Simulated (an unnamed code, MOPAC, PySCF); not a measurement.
Noncovalent pair: H2O (SMILES O) (first 3 atoms) with CH4O (SMILES CO); geometry from B3LYP-D3(BJ)/def2-TZVP, rigid monomers moved along the line of their centres of mass till O1···H9 is 3.44 Å.
(charge 0, multiplicity 1):
| atom | x (Å) | y (Å) | z (Å) |
|---|---|---|---|
| O | 0.1449 | -0.0084 | -0.1527 |
| H | -0.3232 | -0.7063 | -0.6240 |
| H | -0.1457 | 0.8188 | -0.5522 |
| C | 0.6332 | -0.3241 | 4.9740 |
| O | -0.5331 | -0.1359 | 4.1957 |
| H | 1.1352 | -1.2735 | 4.7499 |
| H | 0.3294 | -0.3397 | 6.0211 |
| H | 1.3586 | 0.4881 | 4.8410 |
| H | -0.2798 | -0.1215 | 3.2602 |

Interaction energies are E(AB) − E(A) − E(B) at the monomers' geometry in the complex; basis-set methods are counterpoise corrected. Rows marked so take none.

Cores are frozen in the correlated methods. CBS: X⁻³ extrapolation of the correlation energy, Hartree–Fock from the larger set. Rows in 6-31G* carry no dispersion term and start afresh at each structure (6-31G* with six Cartesian d functions). The state reached by PM6, PM7 isn't checked; PM7 holds dispersion and hydrogen-bond terms.

Run with the unnamed code (Gaussian orbitals); MOPAC for PM6, PM7 (differences of heats of formation); PySCF for 6-31G* rows, the dispersion terms.

```csv
level,interaction energy (kcal/mol)
PM6,-0.96
PM7,-1.98
HF/aug-cc-pVTZ,-1.35
PBE-D3(BJ)/def2-TZVPPD,-1.46
BP86/6-31G* (no counterpoise),…
PBE0/def2-TZVPPD,-1.33
M06-2X/6-31G* (no counterpoise),…
MP2/aug-cc-pVTZ,-1.39
"MP2/CBS(aug-cc-pVDZ, aug-cc-pVTZ) + ΔCCSD(T)/aug-cc-pVDZ",-1.39
```

Question: Some entries are withheld; supply them.

Answer: 
- BP86/6-31G* (no counterpoise), interaction energy (kcal/mol): -1.68
- M06-2X/6-31G* (no counterpoise), interaction energy (kcal/mol): -1.87

The unnamed code is an electronic-structure program.
